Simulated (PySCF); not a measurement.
PySCF job for Si(F)4 cation (F4Si), SMILES F[Si](F)(F)F (connectivity only; charge and spin as stated), charge +1, multiplicity 2, PBE/def2-TZVP. Geometry optimised at ωB97X-D3(BJ)/def2-SVP. The spin state was assumed, not searched. The isomer is the one that the SMILES or the coordinates give; other isomers of the formula were not compared.

```python
import numpy as np
from pyscf import gto, scf, dft, lo
from pyscf.data import radii
from pyscf.prop.polarizability import uks as pol

mol = gto.M(
    atom='''
    F    -1.00583063   -0.00000000    1.13571816
    Si    0.00000000   -0.00000000   -0.20677237
    F     0.00000000   -1.34606239   -0.97489521
    F    -0.00000000    1.34606239   -0.97489520
    F     1.00583063    0.00000000    1.13571816
    ''',
    basis='def2-TZVP',
    charge=1,
    spin=1,
    max_memory=1600,
    verbose=4,
)
mf = dft.UKS(mol, xc='pbe').density_fit(auxbasis='def2-universal-jkfit')
mf.grids.level = 3
mf.conv_tol = 1e-10
mf.max_cycle = 100
mf.kernel()
fine, coarse = mf.grids, dft.Grids(mol).set(level=1).build(with_non0tab=True)
for _ in range(3):  # follow internal instabilities
    mf.grids = coarse
    mo, _, stable, _ = mf.stability(return_status=True, nroots=4)
    mf.grids = fine
    if stable:
        break
    mf.kernel(mf.make_rdm1(mo, mf.mo_occ))
mf.analyze()

# [left out here: the lines that compute and print the populations, bond orders and multipoles]
```

Log of the run:

```
PySCF version 2.14.0

[INPUT] verbose = 4
[INPUT] num. atoms = 5
[INPUT] num. electrons = 49
[INPUT] charge = 1
[INPUT] spin (= nelec alpha-beta = 2S) = 1
[INPUT] symmetry False subgroup None
[INPUT] Mole.unit = angstrom
[INPUT] Symbol           X                Y                Z      unit          X                Y                Z       unit  Magmom
[INPUT]  1 F     -1.005830630000   0.000000000000   1.135718160000 AA   -1.900744418399   0.000000000000   2.146196277095 Bohr   0.0
[INPUT]  2 Si     0.000000000000   0.000000000000  -0.206772370000 AA    0.000000000000   0.000000000000  -0.390743149427 Bohr   0.0
[INPUT]  3 F      0.000000000000  -1.346062390000  -0.974895210000 AA    0.000000000000  -2.543689263677  -1.842284947050 Bohr   0.0
[INPUT]  4 F      0.000000000000   1.346062390000  -0.974895200000 AA    0.000000000000   2.543689263677  -1.842284928153 Bohr   0.0
[INPUT]  5 F      1.005830630000   0.000000000000   1.135718160000 AA    1.900744418399   0.000000000000   2.146196277095 Bohr   0.0

nuclear repulsion = 266.32170282342
number of shells = 57
number of NR pGTOs = 247
number of NR cGTOs = 161
basis = def2-TZVP
ecp = {}


[settings echo left out]
init E= -689.175693927437
  alpha nocc = 25  HOMO = -0.415197215578774  LUMO = -0.0861239447813062
  beta  nocc = 24  HOMO = -0.451652413394203  LUMO = -0.415197215578775

WARN: HOMO -0.415197215578774 >= LUMO -0.415197215578775

cycle= 1 E= -688.155189023229  delta_E= 1.02  |g|= 0.597  |ddm|= 1.65
  alpha nocc = 25  HOMO = -0.557981472714581  LUMO = -0.347278446847199
  beta  nocc = 24  HOMO = -0.572707961317783  LUMO = -0.557549257791546

WARN: HOMO -0.557981472714581 >= LUMO -0.557549257791546

cycle= 2 E= -687.051871109618  delta_E=  1.1  |g|=  1.8  |ddm|= 1.37
  alpha nocc = 25  HOMO = -0.618300104754436  LUMO = -0.358576931598257
  beta  nocc = 24  HOMO = -0.616203429429806  LUMO = -0.565143651357137
  HOMO = -0.61620342943  LUMO = -0.565143651357  gap/eV = 1.38941
cycle= 3 E= -688.190371808098  delta_E= -1.14  |g|=  0.5  |ddm|= 1.06
  alpha nocc = 25  HOMO = -0.681423041007684  LUMO = -0.343169777327468
  beta  nocc = 24  HOMO = -0.672249263505738  LUMO = -0.62824365481096
  HOMO = -0.672249263506  LUMO = -0.628243654811  gap/eV = 1.19745
cycle= 4 E= -688.272543107464  delta_E= -0.0822  |g|= 0.0935  |ddm|= 0.232
  alpha nocc = 25  HOMO = -0.657099615069562  LUMO = -0.329876236007692
  beta  nocc = 24  HOMO = -0.652700210017153  LUMO = -0.630998806577125
  HOMO = -0.652700210017  LUMO = -0.630998806577  gap/eV = 0.59053
cycle= 5 E= -688.276194897069  delta_E= -0.00365  |g|= 0.0236  |ddm|= 0.0686
  alpha nocc = 25  HOMO = -0.658259094831236  LUMO = -0.334430813705289
  beta  nocc = 24  HOMO = -0.656293462972864  LUMO = -0.636412544892228
  HOMO = -0.656293462973  LUMO = -0.636412544892  gap/eV = 0.54099
cycle= 6 E= -688.276340036816  delta_E= -0.000145  |g|= 0.00575  |ddm|= 0.0181
  alpha nocc = 25  HOMO = -0.658415359426469  LUMO = -0.334210519435103
  beta  nocc = 24  HOMO = -0.657055451383321  LUMO = -0.634515147750573
  HOMO = -0.657055451383  LUMO = -0.634515147751  gap/eV = 0.61335
cycle= 7 E= -688.276352046697  delta_E= -1.2e-05  |g|= 0.00189  |ddm|= 0.00625
  alpha nocc = 25  HOMO = -0.6581531587511  LUMO = -0.334149422924256
  beta  nocc = 24  HOMO = -0.656909919620673  LUMO = -0.634722438700059
  HOMO = -0.656909919621  LUMO = -0.6347224387  gap/eV = 0.60375
cycle= 8 E= -688.27635356925  delta_E= -1.52e-06  |g|= 0.000306  |ddm|= 0.00157
  alpha nocc = 25  HOMO = -0.658111577509196  LUMO = -0.334142372344864
  beta  nocc = 24  HOMO = -0.656884227769576  LUMO = -0.634709260347563
  HOMO = -0.65688422777  LUMO = -0.634709260348  gap/eV = 0.60341
cycle= 9 E= -688.2763535998  delta_E= -3.06e-08  |g|= 6.47e-05  |ddm|= 0.000191
  alpha nocc = 25  HOMO = -0.658114528335535  LUMO = -0.334148980170376
  beta  nocc = 24  HOMO = -0.656894403380633  LUMO = -0.63471186381247
  HOMO = -0.656894403381  LUMO = -0.634711863812  gap/eV = 0.60362
cycle= 10 E= -688.276353601307  delta_E= -1.51e-09  |g|= 1.14e-05  |ddm|= 4.38e-05
  alpha nocc = 25  HOMO = -0.658113919151691  LUMO = -0.334148409779857
  beta  nocc = 24  HOMO = -0.656894830469918  LUMO = -0.634711998151863
  HOMO = -0.65689483047  LUMO = -0.634711998152  gap/eV = 0.60363
cycle= 11 E= -688.276353601358  delta_E= -5.05e-11  |g|= 4.87e-06  |ddm|= 1.14e-05
  alpha nocc = 25  HOMO = -0.65811509821761  LUMO = -0.334148727628722
  beta  nocc = 24  HOMO = -0.65689603519308  LUMO = -0.634710213946101
  HOMO = -0.656896035193  LUMO = -0.634710213946  gap/eV = 0.60371
Extra cycle  E= -688.276353601341  delta_E= 1.71e-11  |g|= 8.15e-06  |ddm|= 8.19e-06
converged SCF energy = -688.276353601341  <S^2> = 0.7524208  2S+1 = 2.0024193
tot grids = 27616
uhf_internal: lowest eigs of H = [0.04203106 0.05932251 0.0973731  0.10919451]
<class 'pyscf.df.df_jk.DFUKS'> wavefunction is stable in the internal stability analysis
**** SCF Summaries ****
Total Energy =                        -688.276353601340816
[...]
pop of  0 F 1s        0.99997 | 0.99998
pop of  0 F 2s        0.94171 | 0.93868
pop of  0 F 3s        0.00113 | 0.00118
pop of  0 F 4s        0.00011 | 0.00013
pop of  0 F 5s        0.00002 | 0.00003
pop of  0 F 2px       0.96760 | 0.52783
pop of  0 F 2py       0.97321 | 0.97107
pop of  0 F 2pz       0.91149 | 0.85503
pop of  0 F 3px       0.00110 | 0.00033
pop of  0 F 3py       0.00071 | 0.00056
pop of  0 F 3pz       0.00065 | 0.00040
pop of  0 F 4px       0.00018 | 0.00025
pop of  0 F 4py       0.00004 | 0.00005
pop of  0 F 4pz       0.00033 | 0.00036
pop of  0 F 3dxy      0.00043 | 0.00043
pop of  0 F 3dyz      0.00073 | 0.00074
pop of  0 F 3dz^2     0.00132 | 0.00137
pop of  0 F 3dxz      0.00178 | 0.00164
pop of  0 F 3dx2-y2    0.00061 | 0.00056
pop of  0 F 4dxy      0.00007 | 0.00008
pop of  0 F 4dyz      0.00013 | 0.00013
pop of  0 F 4dz^2     0.00024 | 0.00025
pop of  0 F 4dxz      0.00035 | 0.00034
pop of  0 F 4dx2-y2    0.00010 | 0.00012
pop of  0 F 4f-3      0.00002 | 0.00000
pop of  0 F 4f-2      0.00001 | 0.00002
pop of  0 F 4f-1      0.00001 | 0.00001
pop of  0 F 4f+0      0.00001 | 0.00002
pop of  0 F 4f+1      0.00003 | 0.00006
pop of  0 F 4f+2      0.00003 | 0.00003
pop of  0 F 4f+3      0.00002 | 0.00001
pop of  1 Si 1s        0.99999 | 0.99999
pop of  1 Si 2s        0.99978 | 0.99978
pop of  1 Si 3s        0.30726 | 0.31288
pop of  1 Si 4s        0.00809 | 0.00835
pop of  1 Si 5s        0.00061 | 0.00062
pop of  1 Si 2px       0.99991 | 0.99991
pop of  1 Si 2py       0.99992 | 0.99992
pop of  1 Si 2pz       0.99991 | 0.99991
pop of  1 Si 3px       0.20051 | 0.20622
pop of  1 Si 3py       0.21952 | 0.22255
pop of  1 Si 3pz       0.21820 | 0.22519
pop of  1 Si 4px       0.00699 | 0.00736
pop of  1 Si 4py       0.00914 | 0.00918
pop of  1 Si 4pz       0.00786 | 0.00838
pop of  1 Si 5px       0.00087 | 0.00081
pop of  1 Si 5py       0.00244 | 0.00245
pop of  1 Si 5pz       0.00211 | 0.00209
pop of  1 Si 6px       0.00005 | 0.00005
pop of  1 Si 6py       0.00023 | 0.00023
pop of  1 Si 6pz       0.00014 | 0.00014
pop of  1 Si 3dxy      0.00952 | 0.00994
pop of  1 Si 3dyz      0.00608 | 0.00646
pop of  1 Si 3dz^2     0.00606 | 0.00776
pop of  1 Si 3dxz      0.00637 | 0.00679
pop of  1 Si 3dx2-y2    0.00437 | 0.00506
pop of  1 Si 4dxy      0.00254 | 0.00253
pop of  1 Si 4dyz      0.00410 | 0.00410
pop of  1 Si 4dz^2     0.00338 | 0.00335
pop of  1 Si 4dxz      0.00345 | 0.00361
pop of  1 Si 4dx2-y2    0.00255 | 0.00258
pop of  1 Si 4f-3      0.00043 | 0.00043
pop of  1 Si 4f-2      0.00102 | 0.00113
pop of  1 Si 4f-1      0.00130 | 0.00136
pop of  1 Si 4f+0      0.00035 | 0.00048
pop of  1 Si 4f+1      0.00030 | 0.00010
pop of  1 Si 4f+2      0.00096 | 0.00108
pop of  1 Si 4f+3      0.00044 | 0.00031
pop of  2 F 1s        0.99998 | 0.99998
pop of  2 F 2s        0.91673 | 0.91684
pop of  2 F 3s        0.00096 | 0.00103
pop of  2 F 4s        0.00022 | 0.00022
pop of  2 F 5s        0.00003 | 0.00003
pop of  2 F 2px       0.93633 | 0.92427
pop of  2 F 2py       0.88497 | 0.88527
pop of  2 F 2pz       0.92755 | 0.92833
pop of  2 F 3px       0.00051 | 0.00052
pop of  2 F 3py       0.00028 | 0.00029
pop of  2 F 3pz       0.00042 | 0.00046
pop of  2 F 4px       0.00009 | 0.00009
pop of  2 F 4py       0.00057 | 0.00059
pop of  2 F 4pz       0.00025 | 0.00026
pop of  2 F 3dxy      0.00138 | 0.00137
pop of  2 F 3dyz      0.00241 | 0.00242
pop of  2 F 3dz^2     0.00104 | 0.00104
pop of  2 F 3dxz      0.00048 | 0.00048
pop of  2 F 3dx2-y2    0.00177 | 0.00178
pop of  2 F 4dxy      0.00023 | 0.00023
pop of  2 F 4dyz      0.00044 | 0.00044
pop of  2 F 4dz^2     0.00017 | 0.00017
pop of  2 F 4dxz      0.00009 | 0.00009
pop of  2 F 4dx2-y2    0.00032 | 0.00032
pop of  2 F 4f-3      0.00004 | 0.00004
pop of  2 F 4f-2      0.00003 | 0.00003
pop of  2 F 4f-1      0.00005 | 0.00005
pop of  2 F 4f+0      0.00003 | 0.00003
pop of  2 F 4f+1      0.00000 | 0.00000
pop of  2 F 4f+2      0.00007 | 0.00007
pop of  2 F 4f+3      0.00003 | 0.00003
pop of  3 F 1s        0.99998 | 0.99998
pop of  3 F 2s        0.91673 | 0.91684
pop of  3 F 3s        0.00096 | 0.00103
pop of  3 F 4s        0.00022 | 0.00022
pop of  3 F 5s        0.00003 | 0.00003
pop of  3 F 2px       0.93633 | 0.92427
pop of  3 F 2py       0.88497 | 0.88527
pop of  3 F 2pz       0.92755 | 0.92833
pop of  3 F 3px       0.00051 | 0.00052
pop of  3 F 3py       0.00028 | 0.00029
pop of  3 F 3pz       0.00042 | 0.00046
pop of  3 F 4px       0.00009 | 0.00009
pop of  3 F 4py       0.00057 | 0.00059
pop of  3 F 4pz       0.00025 | 0.00026
pop of  3 F 3dxy      0.00138 | 0.00137
pop of  3 F 3dyz      0.00241 | 0.00242
pop of  3 F 3dz^2     0.00104 | 0.00104
pop of  3 F 3dxz      0.00048 | 0.00048
pop of  3 F 3dx2-y2    0.00177 | 0.00178
pop of  3 F 4dxy      0.00023 | 0.00023
pop of  3 F 4dyz      0.00044 | 0.00044
pop of  3 F 4dz^2     0.00017 | 0.00017
pop of  3 F 4dxz      0.00009 | 0.00009
pop of  3 F 4dx2-y2    0.00032 | 0.00032
pop of  3 F 4f-3      0.00004 | 0.00004
pop of  3 F 4f-2      0.00003 | 0.00003
pop of  3 F 4f-1      0.00005 | 0.00005
pop of  3 F 4f+0      0.00003 | 0.00003
pop of  3 F 4f+1      0.00000 | 0.00000
pop of  3 F 4f+2      0.00007 | 0.00007
pop of  3 F 4f+3      0.00003 | 0.00003
pop of  4 F 1s        0.99997 | 0.99998
pop of  4 F 2s        0.94171 | 0.93868
pop of  4 F 3s        0.00113 | 0.00118
pop of  4 F 4s        0.00011 | 0.00013
pop of  4 F 5s        0.00002 | 0.00003
pop of  4 F 2px       0.96760 | 0.52783
pop of  4 F 2py       0.97321 | 0.97107
pop of  4 F 2pz       0.91149 | 0.85503
pop of  4 F 3px       0.00110 | 0.00033
pop of  4 F 3py       0.00071 | 0.00056
pop of  4 F 3pz       0.00065 | 0.00040
pop of  4 F 4px       0.00018 | 0.00025
pop of  4 F 4py       0.00004 | 0.00005
pop of  4 F 4pz       0.00033 | 0.00036
pop of  4 F 3dxy      0.00043 | 0.00043
pop of  4 F 3dyz      0.00073 | 0.00074
pop of  4 F 3dz^2     0.00132 | 0.00137
pop of  4 F 3dxz      0.00178 | 0.00164
pop of  4 F 3dx2-y2    0.00061 | 0.00056
pop of  4 F 4dxy      0.00007 | 0.00008
pop of  4 F 4dyz      0.00013 | 0.00013
pop of  4 F 4dz^2     0.00024 | 0.00025
pop of  4 F 4dxz      0.00035 | 0.00034
pop of  4 F 4dx2-y2    0.00010 | 0.00012
pop of  4 F 4f-3      0.00002 | 0.00000
pop of  4 F 4f-2      0.00001 | 0.00002
pop of  4 F 4f-1      0.00001 | 0.00001
pop of  4 F 4f+0      0.00001 | 0.00002
pop of  4 F 4f+1      0.00003 | 0.00006
pop of  4 F 4f+2      0.00003 | 0.00003
pop of  4 F 4f+3      0.00002 | 0.00001
In total            25.00000 | 24.00000
 [note: PySCF takes these on meta-Lowdin orbitals]
 ** Mulliken atomic charges   ( Nelec_alpha | Nelec_beta ) **
charge of  0F =     -0.10583  (     4.80415      4.30168 )
charge of  1Si =      1.90015  (     6.03676      6.06309 )
charge of  2F =     -0.34424  (     4.67747      4.66678 )
charge of  3F =     -0.34424  (     4.67747      4.66678 )
charge of  4F =     -0.10583  (     4.80415      4.30168 )

WARN: System has nonzero charge 1; the dipole moment is origin-dependent.
Location of origin: [0. 0. 0.]

Dipole moment(X, Y, Z, Debye):  0.00000, -0.00000,  0.31011
Mulliken charges [ 0.083   0.9811 -0.0736 -0.0736  0.083 ] spin [ 0.5085 -0.0385  0.0108  0.0108  0.5085]
lowdin charges [ 0.314  -0.0339  0.203   0.203   0.314 ] spin [ 0.4961 -0.0119  0.0099  0.0099  0.4961]
meta_lowdin charges [-0.1058  1.9002 -0.3442 -0.3442 -0.1058] spin [ 0.5025 -0.0263  0.0107  0.0107  0.5025]
bond order F1-Si2: Mayer 0.939, Wiberg (Lowdin) 1.400
bond order Si2-F3: Mayer 1.427, Wiberg (Lowdin) 1.957
bond order Si2-F4: Mayer 1.427, Wiberg (Lowdin) 1.957
bond order F1-F5: Mayer 0.390, Wiberg (Lowdin) 0.476
bond order Si2-F5: Mayer 0.939, Wiberg (Lowdin) 1.400
dipole / D [ 0.     -0.      0.3101] traceless quadrupole (Buckingham) / D A [[ 2.9511 -0.      0.    ]
 [-0.     -3.1345  0.    ]
 [ 0.      0.      0.1834]]
ESP charges [ 0.0243  1.2414 -0.145  -0.145   0.0243]
Isotropic polarizability 26.0530043541
Polarizability anisotropy 4.23501747989
```

The run converged.

Cost: roughly 80 core-seconds.
